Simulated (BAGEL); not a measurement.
# C3H4FO (SMILES C[C](F)C=O): UHF/def2-SVP (density fitting with qzvpp-jkfit)

What is the vertical ionisation energy of C3H4FO at UHF/def2-SVP (density fitting with qzvpp-jkfit)? 

Program for the calculation: BAGEL 1.2.2.

### 1 The molecule

C3H4FO has 9 atoms, charge 0, and is taken as a doublet. As SMILES, `C[C](F)C=O`. The coordinates come from a GFN2-xTB relaxation. This is one conformer, not always the lowest.

Bond lengths: C1–C2 1.474 Å, C2–F3 1.335 Å, C2–C4 1.419 Å, C4–O5 1.223 Å, C1–H6 1.085 Å, C1–H7 1.093 Å, C1–H8 1.093 Å, C4–H9 1.106 Å. Some angles: C1–C2–F3 115.1°, C1–C2–C4 126.6°, F3–C2–C4 118.4°, C2–C4–O5 125.8°, C2–C1–H6 110.7°, C2–C1–H7 110.2°, C2–C1–H8 110.2°, C2–C4–H9 112.9°, O5–C4–H9 121.3°, H6–C1–H7 109.6°.

### 2 A single-point energy at UHF/def2-SVP (density fitting with qzvpp-jkfit)

Contents of calc.json:

```json
{ "bagel" : [

{
  "title" : "molecule",
  "basis" : "svp",
  "df_basis" : "qzvpp-jkfit",
  "angstrom" : "true",
  "geometry" : [
    { "atom" : "C", "xyz" : [   -0.193530,   -1.128390,   -0.199610 ] },
    { "atom" : "C", "xyz" : [    0.397200,    0.221530,   -0.207510 ] },
    { "atom" : "F", "xyz" : [    1.511910,    0.346840,   -0.931790 ] },
    { "atom" : "C", "xyz" : [   -0.099310,    1.365500,    0.468740 ] },
    { "atom" : "O", "xyz" : [    0.405000,    2.480150,    0.455640 ] },
    { "atom" : "H", "xyz" : [   -1.098000,   -1.147960,    0.399070 ] },
    { "atom" : "H", "xyz" : [    0.523670,   -1.851290,    0.197080 ] },
    { "atom" : "H", "xyz" : [   -0.421620,   -1.446350,   -1.219780 ] },
    { "atom" : "H", "xyz" : [   -1.025330,    1.159970,    1.038180 ] }
  ]
},
{
  "title" : "uhf",
  "nopen" : 1
},
{
  "title" : "print",
  "file" : "orbitals.molden",
  "orbitals" : "true"
}

]}
```

On the command line:

```bash
$ BAGEL_NUM_THREADS=1 BAGEL calc.json > calc.out
```

Log:

```text
* using 1 threads per process

  ===============================================================
  ===============================================================

  *** Geometry ***

  { "atom" : "C", "xyz" : [     -0.365719,     -2.132348,     -0.377208 ] },
  { "atom" : "C", "xyz" : [      0.750599,      0.418631,     -0.392137 ] },
  { "atom" : "F", "xyz" : [      2.857096,      0.655433,     -1.760828 ] },
  { "atom" : "C", "xyz" : [     -0.187669,      2.580421,      0.885790 ] },
  { "atom" : "O", "xyz" : [      0.765339,      4.686804,      0.861035 ] },
  { "atom" : "H", "xyz" : [     -2.074919,     -2.169330,      0.754133 ] },
  { "atom" : "H", "xyz" : [      0.989593,     -3.498431,      0.372427 ] },
  { "atom" : "H", "xyz" : [     -0.796746,     -2.733205,     -2.305050 ] },
  { "atom" : "H", "xyz" : [     -1.937593,      2.192026,      1.961876 ] },

  Number of auxiliary basis functions:      451

  Since a DF basis is specified, we compute 2- and 3-index integrals:
    o Being stored without compression. Storage requirement is 0.029 GB

  Number of basis functions:       90
  Number of electrons      :       39

    * METHOD: MOLECULE                             0.19

  *** Open-shell HF ***

  === Nuclear Repulsion ===
   166.2608907098

      * DIIS with orbital gradients will be used.

  === UHF iteration (svp) ===
      0       -289.67650532          0.03739324           0.12
      1       -289.81559448          0.03084627           0.12
      2       -289.87236577          0.02349330           0.12
      3       -289.95416140          0.00177702           0.12
      4       -289.95813507          0.00101171           0.12
      5       -289.96007306          0.00074686           0.12
      6       -289.96215820          0.00053025           0.12
      7       -289.96337776          0.00040011           0.12
      8       -289.96428409          0.00024119           0.12
      9       -289.96453839          0.00013135           0.12
     10       -289.96460138          0.00005290           0.12
     11       -289.96460387          0.00002170           0.12
     12       -289.96460464          0.00000595           0.12
     13       -289.96460469          0.00000256           0.12
     14       -289.96460471          0.00000083           0.12
     15       -289.96460472          0.00000032           0.12
     16       -289.96460472          0.00000017           0.12
     17       -289.96460472          0.00000011           0.12
     18       -289.96460472          0.00000008           0.12
     19       -289.96460472          0.00000002           0.12
     20       -289.96460472          0.00000001           0.12
     21       -289.96460472          0.00000001           0.12
     22       -289.96460472          0.00000001           0.12
    * SCF iteration converged.

    * S^2 (UHF) is 0.9098

    * Permanent dipole moment:
           (    0.848798,     1.310691,    -0.192762) a.u.

    * METHOD: UHF                                  2.85

    * METHOD: PRINT                                0.01

  ===============================================================
```

It took 3.3 s on 1 thread of Arm Neoverse V2, shared host; peak memory 0.12 GiB.

### 3 The singlet cation

Contents of hf.json:

```json
{ "bagel" : [

{
  "title" : "molecule",
  "basis" : "svp",
  "df_basis" : "qzvpp-jkfit",
  "angstrom" : "true",
  "geometry" : [
    { "atom" : "C", "xyz" : [      -0.193530,      -1.128390,      -0.199610 ] },
    { "atom" : "C", "xyz" : [       0.397200,       0.221530,      -0.207510 ] },
    { "atom" : "F", "xyz" : [       1.511910,       0.346840,      -0.931790 ] },
    { "atom" : "C", "xyz" : [      -0.099310,       1.365500,       0.468740 ] },
    { "atom" : "O", "xyz" : [       0.405000,       2.480150,       0.455640 ] },
    { "atom" : "H", "xyz" : [      -1.098000,      -1.147960,       0.399070 ] },
    { "atom" : "H", "xyz" : [       0.523670,      -1.851290,       0.197080 ] },
    { "atom" : "H", "xyz" : [      -0.421620,      -1.446350,      -1.219780 ] },
    { "atom" : "H", "xyz" : [      -1.025330,       1.159970,       1.038180 ] }
  ]
},

{
  "title" : "hf",
  "charge" : 1
},

{
  "title" : "print",
  "file" : "orbitals.molden",
  "orbitals" : "true"
}

]}
```

On the command line:

```bash
$ BAGEL_NUM_THREADS=1 BAGEL hf.json > hf.out
```

Log:

```text
* using 1 threads per process

  ===============================================================
  ===============================================================

  *** Geometry ***

  { "atom" : "C", "xyz" : [     -0.365719,     -2.132348,     -0.377208 ] },
  { "atom" : "C", "xyz" : [      0.750599,      0.418631,     -0.392137 ] },
  { "atom" : "F", "xyz" : [      2.857096,      0.655433,     -1.760828 ] },
  { "atom" : "C", "xyz" : [     -0.187669,      2.580421,      0.885790 ] },
  { "atom" : "O", "xyz" : [      0.765339,      4.686804,      0.861035 ] },
  { "atom" : "H", "xyz" : [     -2.074919,     -2.169330,      0.754133 ] },
  { "atom" : "H", "xyz" : [      0.989593,     -3.498431,      0.372427 ] },
  { "atom" : "H", "xyz" : [     -0.796746,     -2.733205,     -2.305050 ] },
  { "atom" : "H", "xyz" : [     -1.937593,      2.192026,      1.961876 ] },

  Number of auxiliary basis functions:      451

  Since a DF basis is specified, we compute 2- and 3-index integrals:
    o Being stored without compression. Storage requirement is 0.029 GB

  Number of basis functions:       90
  Number of electrons      :       39

    * METHOD: MOLECULE                             0.18

  *** RHF ***

  === Nuclear Repulsion ===
   166.2608907098

      * DIIS with orbital gradients will be used.

  === RHF iteration (svp) ===
      0       -289.32727714          0.02232996           0.06
      1       -289.41717145          0.02105799           0.06
      2       -289.62160465          0.00230345           0.06
      3       -289.62679428          0.00098415           0.06
      4       -289.62767155          0.00039298           0.06
      5       -289.62793983          0.00020599           0.06
      6       -289.62799408          0.00008726           0.06
      7       -289.62800685          0.00002032           0.06
      8       -289.62800749          0.00000685           0.06
      9       -289.62800755          0.00000233           0.06
     10       -289.62800756          0.00000104           0.06
     11       -289.62800756          0.00000027           0.06
     12       -289.62800756          0.00000013           0.06
     13       -289.62800756          0.00000007           0.06
     14       -289.62800756          0.00000004           0.06
     15       -289.62800756          0.00000002           0.06
     16       -289.62800756          0.00000001           0.06
     17       -289.62800756          0.00000001           0.06
    * SCF iteration converged.

    * Permanent dipole moment:
           (    1.118091,     1.755857,    -0.246318) a.u.

    * METHOD: HF                                   1.21

    * METHOD: PRINT                                0.01

  ===============================================================
```

It took 1.6 s on 1 thread of Arm Neoverse V2, shared host; peak memory 0.12 GiB.

### 4 Results

Level: UHF/def2-SVP (density fitting with qzvpp-jkfit).

| quantity | value |
| --- | --- |
| doublet C3H4FO: total energy | -289.96460 Eh |
| doublet C3H4FO: dipole moment | 4.00 D |
| doublet C3H4FO: ⟨S²⟩ | 0.910 |
| singlet cation: total energy | -289.62801 Eh |
| singlet cation: HOMO energy | -19.71 eV |
| singlet cation: LUMO energy | -7.58 eV |
| singlet cation: HOMO–LUMO gap | 12.12 eV |
| vertical ionisation energy (to the singlet cation) | 9.159 eV |

**Reading.** The vertical ionisation energy comes to 9.16 eV (211 kcal/mol). Only the singlet of the ionised species was computed; a triplet could lie lower. ⟨S²⟩ (doublet C3H4FO) is 0.91 where a pure doublet has 0.75: the reference is spin-contaminated.
